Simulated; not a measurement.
A run for the program: R-B3LYP-D3(BJ)/def2-TZVP on C2H4O (SMILES CC=O).

Input:
```yaml
crystal:
  periodic: [false, false, false]
  atoms:
    - {symbol: C, position_ang: [-0.63148317, -0.03727385, -0.13165273]}
    - {symbol: C, position_ang: [0.83390619, 0.01969130, 0.16017938]}
    - {symbol: O, position_ang: [1.62935513, -0.83959327, -0.08997447]}
    - {symbol: H, position_ang: [-0.90026864, 0.79653160, -0.77781028]}
    - {symbol: H, position_ang: [-1.18597450, 0.07418673, 0.79845191]}
    - {symbol: H, position_ang: [-0.89417635, -0.97688296, -0.60989534]}
    - {symbol: H, position_ang: [1.14864133, 0.96334045, 0.65070154]}
basis:
  gaussian:
    orbitals: def2-TZVP
hamiltonian:
  xc: b3lyp
  dispersion: d3bj
relax: {f_tol: 0.003, max_steps: 120}
```

What total energy does the run end on?

-153.9039 hartree.

How many basis functions does it have, and what does it roughly cost on one machine?

117 functions; around 11 core-seconds (rough).
